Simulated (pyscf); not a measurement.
Elementary routes open to HO–In (SMILES [OH][In]) [singlet] + AsH₃ (SMILES [AsH3]) in the gas phase (singlet surface):
A. H₂As–In (SMILES [AsH2][In]) [singlet] + H₂O (SMILES O) (In–O, As–H broken; As–In, H–O formed)
B. HO–AsH–In (SMILES O[AsH][In]) [singlet] + H₂ (SMILES [H][H]) (In–O, As–H, As–H broken; As–In, As–O, H–H formed)

Optimised with ωB97X-D3(BJ)/def2-SVP in PySCF.

Rank the routes by free-energy barrier at 600 K, lowest first, for ωB97M-D3(BJ)/def2-TZVP energies (ideal gas, 1 atm, RRHO with modes under 100 cm⁻¹ raised to 100, one conformer, R ln 2 for chiral ones without a mode under 150 cm⁻¹).

A (29.6 kcal/mol), B (69.7 kcal/mol)

Route A is the fastest of these, ahead of the next by 40.1 kcal/mol. The most stable products are those of A (ΔG = +4.7 kcal/mol), so kinetics and thermodynamics agree. At 1200 K A is still the fastest. A: On the reactant side the descent ends in a complex, 4.7 kcal/mol under the separated species and 12.5 kcal/mol under the saddle at ωB97X-D3(BJ)/def2-TZVP. On the product side the descent ends in a bound adduct, 10.0 kcal/mol under the separated species and 20.8 kcal/mol under the saddle at ωB97X-D3(BJ)/def2-TZVP. B: On the reactant side the descent ends in a complex, 7.8 kcal/mol under the separated species and 54.1 kcal/mol under the saddle at ωB97X-D3(BJ)/def2-TZVP. Only these routes are compared; each barrier is that of the saddle found, and lower ones may exist. Elements up to Kr have no core potential and no relativistic terms here. Elements past Kr carry the def2 core potentials, without spin-orbit coupling.
